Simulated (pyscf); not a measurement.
# Four-centre exchange: F–Sn:–F (SMILES [F][Sn][F]) [singlet] + H₂ (SMILES [H][H]) -> HF (SMILES F) + F–SnH: (SMILES [F][SnH]) [singlet]

Gas phase, singlet surface, charge 0. Bonds broken: F1–Sn2, H4–H5. Bonds formed: F1–H4, Sn2–H5. Optimised with ωB97X-D3(BJ)/def2-SVP in PySCF.

Transition state (Å):

```xyz
5

F     -0.9190     0.9331    -0.0938
Sn     1.1373     1.0748    -0.9089
F      1.9069     0.3137     0.7101
H     -0.6351    -0.0319    -0.6768
H      0.0219    -0.5865    -1.2662
```

One imaginary mode, 1096i cm⁻¹; descent along it reached the two sides named, in the forms told below.

| bond | change | reactant side (Å) | saddle | product side |
|---|---|---|---|---|
| F1–Sn2 | breaks | 1.955 | 2.217 | 2.375 |
| H4–H5 | breaks | 0.762 | 1.042 | 2.9 |
| F1–H4 | forms | 2.427 | 1.163 | 0.994 |
| Sn2–H5 | forms | 3.1 | 2.033 | 1.775 |

Electronic energies relative to the separated reactants (eV):

| level | barrier | reaction energy | reverse barrier |
|---|---|---|---|
| ωB97X-D3(BJ)/def2-TZVP | 1.20 | +1.33 | -0.13 |
| PBE/def2-TZVP | 1.01 | +1.37 | -0.37 |
| r²SCAN/def2-TZVP | 1.07 | +1.42 | -0.35 |
| B3LYP-D3(BJ)/def2-TZVP | 1.18 | +1.36 | -0.17 |
| PBE0-D3(BJ)/def2-TZVP | 1.05 | +1.23 | -0.18 |
| M06-2X/def2-TZVP | 1.27 | +1.38 | -0.11 |
| ωB97M-D3(BJ)/def2-TZVP | 1.20 | +1.27 | -0.07 |
| HF/def2-TZVP | 1.69 | +1.08 | 0.61 |

With ωB97M-D3(BJ)/def2-TZVP energies and thermal terms (ideal gas, 1 atm, RRHO with modes under 100 cm⁻¹ raised to 100, one conformer, R ln 2 for chiral ones without a mode under 150 cm⁻¹), in eV:

| T (K) | ΔH‡ | ΔG‡ | ΔH | ΔG |
|---|---|---|---|---|
| 298 | 1.22 | 1.55 | +1.34 | +1.27 |
| 600 | 1.18 | 1.91 | +1.32 | +1.20 |
| 900 | 1.17 | 2.28 | +1.30 | +1.15 |
| 1200 | 1.18 | 2.65 | +1.29 | +1.10 |

On the product side the descent ends in an adduct with a F–Sn contact (not fully relaxed), 0.59 eV under the separated species and 0.46 eV under the saddle at ωB97X-D3(BJ)/def2-TZVP. At ωB97X-D3(BJ)/def2-TZVP, PBE, r²SCAN, B3LYP-D3(BJ), PBE0-D3(BJ), M06-2X, ωB97M-D3(BJ) the saddle lies under the separated products, which points to a path from their complex (located at ωB97X-D3(BJ) alone), and parting the products costs more than the saddle. What is counted as broken (F–Sn) persists as a longer contact in the product adduct; parting that adduct is a step of its own. At the saddle there is also a short H–Sn contact that neither side keeps. One saddle was located; it need not be the lowest between these sides. Elements past Kr carry the def2 core potentials, without spin-orbit coupling.
